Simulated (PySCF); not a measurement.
Homolysis of single bonds, series CF3-X. All species are isolated molecules in the gas phase. One relaxed conformer stands for each flexible species; it need not be the lowest. Strings in code marks are SMILES.

B3LYP has the VWN-RPA correlation part, as in Gaussian. 

A: radical fragment (`F[CH]F`)
B: radical fragment (`[SeH]`)
C: radical fragment (`[Cl]`)
D: radical fragment (`[Br]`)

Order them by highest occupied spin orbital (lowest first) at the level B3LYP-D3(BJ)/def2-TZVP (PySCF).

C (-9.27 eV), D (-8.51 eV), B (-6.77 eV), A (-6.66 eV)
